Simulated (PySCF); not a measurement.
Constitutional and geometric isomers with formula C4H6. Isolated molecules, 0 K electronic values unless said otherwise. One relaxed conformer stands for each flexible species; it need not be the lowest. Strings in code marks are SMILES.

These are B3LYP-D3(BJ)/def2-TZVP (PySCF) values and carry that method's errors. All candidates: neutral, multiplicity 1. B3LYP has the VWN-RPA correlation part, as in Gaussian. 

```
Item             Result
-------------  --------
HOMO           -7.01 eV
HOMO–LUMO gap   7.12 eV
dipole moment    0.45 D
```

### Question
Name which member has these values.
A. `C#CCC`
B. `C=C1CC1`
C. `C=C=CC`
D. `CC1C=C1`

### Answer
C, `C=C=CC`. The others give `C#CCC`: -7.44 eV, 8.10 eV, 0.83 D; `CC1C=C1`: -7.01 eV, 6.88 eV, 0.36 D; `C=C1CC1`: -7.20 eV, 7.10 eV, 0.45 D
